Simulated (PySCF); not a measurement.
## Computed spin Hamiltonian

Species: C3H6F2N (doublet state).
Cartesian coordinates in Å at the GFN2-xTB level; atoms count from 1:
```xyz
12
C3H6F2N angstrom
C     -0.9531   -0.9034   -0.3420
N     -0.0502    0.0659    0.2259
C      1.3466   -0.1549   -0.0523
C     -0.4841    1.3915    0.2473
F     -1.7505    1.5350    0.7112
F      0.3200    2.2084    0.9724
H     -0.9014   -0.9197   -1.4373
H     -0.6805   -1.8891    0.0349
H     -1.9722   -0.6757   -0.0387
H      1.5622   -0.1156   -1.1270
H      1.6203   -1.1408    0.3229
H      1.9442    0.5976    0.4566
```

The hyperfine couplings belong to this conformer and change with its torsions.

Identity: `CN(C)[C](F)F` [radical].

Level of theory: PySCF 2.14.0, UKS B3LYP, pcH-1 on C F H N, non-relativistic, mean-field spin-orbit, GIAO. Isolated species at its GFN2-xTB geometry (one conformer only). Couplings are sensitive to structure, and on GFN2-xTB geometries they can be far from those on DFT ones. Stability of the SCF solution: not tested.

```json
{
  "g1, g2, g3": "2.00188, 2.00384, 2.00413",
  "g_iso": "2.00329",
  "Form of g": "close to axial: the two nearest values differ by 13 % of g3 − g1",
  "⟨S²⟩": "0.7525 (exact 0.7500)",
  "α and β electrons": "25, 24",
  "Total energy": "-372.32557 Eh"
}
```

Isotropic coupling and dipolar principal values T1 to T3, in G; ρ(0) is the spin density at the nucleus (MHz turned into gauss with g_iso; 10 G = 1 mT):

```csv
atom,isotope,a_iso,T1,T2,T3,Mulliken spin population,ρ(0) (bohr⁻³)
C1,13C,0.0,-0.6,-0.2,0.8,-0.01,0.0001
N2,14N,2.3,-4.5,-4.5,9.0,0.16,0.0198
C3,13C,0.0,-0.6,-0.2,0.8,-0.01,0.0001
C4,13C,185.4,-22.3,-22.2,44.5,0.73,0.4624
F5,19F,130.6,-64.0,-59.2,123.3,0.05,0.0870
F6,19F,130.7,-64.0,-59.2,123.3,0.05,0.0871
H7,1H,6.9,-1.3,-0.9,2.2,0.02,0.0043
H8,1H,2.6,-1.0,-0.8,1.9,0.00,0.0016
H9,1H,0.7,-1.4,-0.9,2.3,0.00,0.0005
H10,1H,6.9,-1.3,-0.9,2.2,0.02,0.0043
H11,1H,2.6,-1.0,-0.8,1.9,0.00,0.0016
H12,1H,0.8,-1.4,-0.9,2.3,0.00,0.0005
```

Largest spin populations (Mulliken): C4 (+0.73) and N2 (+0.16). The angles at C4 add up to 334.6°, so it is pyramidal.

Under fast tumbling the dipolar parts average out, and these isotropic splittings remain: 2 × 19F (F5/F6, I = 1/2, 3 lines) with 13.06 mT, 6 × 1H (H7 (×6), I = 1/2, 7 lines) with 0.34 mT and 1 × 14N (N2, I = 1, 3 lines) with 0.23 mT.

Nuclei that the bonding pattern makes equivalent are averaged, as if the motion that swaps them (rotation, inversion, ring flip) were fast. The six 1H nuclei of mean +9.5 MHz run from 2.1 to 19.3 MHz in the frozen geometry.

The 13C coupling of C4 (519.8 MHz) shows only in satellite lines or after enrichment, since that isotope makes up about 1.07 % of natural carbon.

Time and hardware: the PySCF run behind this (12 atoms in its input) took 45 s (wall time) on one thread of AMD EPYC, with a peak memory of 0.75 GiB. The host was shared, so the time is rough.
